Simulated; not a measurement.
Job for the program: R-CCSD(T)/aug-cc-pVDZ on CH3F (SMILES CF).

Input:
```yaml
crystal:
  periodic: [false, false, false]
  atoms:
    - {symbol: C, position_ang: [-0.44483365, -0.67094045, -0.35147418]}
    - {symbol: F, position_ang: [-0.20248953, 0.62266990, 0.09831044]}
    - {symbol: H, position_ang: [0.10371682, -0.82652412, -1.28111512]}
    - {symbol: H, position_ang: [-0.10544192, -1.37532102, 0.40875581]}
    - {symbol: H, position_ang: [-1.51571776, -0.78801950, -0.52142529]}
basis:
  gaussian:
    orbitals: aug-cc-pVDZ
magnetization: {spin_polarized: false}
correlation: {method: ccsd_t, electrons: outside_noble_gas}
scf: {lower_state_search: off}
```

Output:

```
WARN dft: RAYON_NUM_THREADS=1 ignored (pool sized by the plan → 1); use --threads N
Functional definition: HF
these checks for a lower state are left out or cut short: stability, starts, cluster_reference, orbital_swaps, neighbouring_geometries, increment
integrals: 0.05 GiB planned
698 factors; integrals over basis functions are off by at most 7.0e-4 eV
mean field: 0.11 GiB planned
mean field evaluation 1: about -3783.0144 eV, gradient 2.0e1 eV
mean field evaluation 2: about -3783.0148 eV, gradient 2.0e1 eV
mean field evaluation 4: about -3783.9306 eV, gradient 2.4e0 eV
mean field evaluation 8: about -3783.9446 eV, gradient 3.2e-5 eV
mean field -3783.94456311 eV, -139.0573978444 hartree, gradient 1.2e-6 eV, S^2 0.000000; 0 other end points of the search recorded, 0 dependent functions left out
2 core orbitals not correlated
reference -3783.94456311 eV, -139.0573978444 hartree; 7, 7 occupied and 64, 64 virtual orbitals, 698 factors
second order -9.78135022 eV of doubles, -0.00000000 eV of singles
coupled cluster: 0.17 GiB planned
cycle   1  -10.04354666 eV  change   -2.6e-1 eV  update   7.0e-2
cycle   2  -10.27818456 eV  change   -2.3e-1 eV  update   2.0e-2
cycle   3  -10.34144690 eV  change   -6.3e-2 eV  update   9.4e-3
cycle   4  -10.33919085 eV  change    2.3e-3 eV  update   1.6e-3
cycle   5  -10.33869326 eV  change    5.0e-4 eV  update   5.7e-4
cycle   6  -10.33895384 eV  change   -2.6e-4 eV  update   1.6e-4
cycle   7  -10.33895955 eV  change   -5.7e-6 eV  update   4.7e-5
cycle   8  -10.33894237 eV  change    1.7e-5 eV  update   1.5e-5
perturbative correction -0.25205115 eV, -0.0092627089 hartree
Total energy: -3794.53555663 eV, -139.4466096776 hartree
Checks for a lower state left out: stability, starts, cluster_reference, orbital_swaps, neighbouring_geometries, increment
```

The run converged.

Cost: very roughly 1.1 core-seconds.
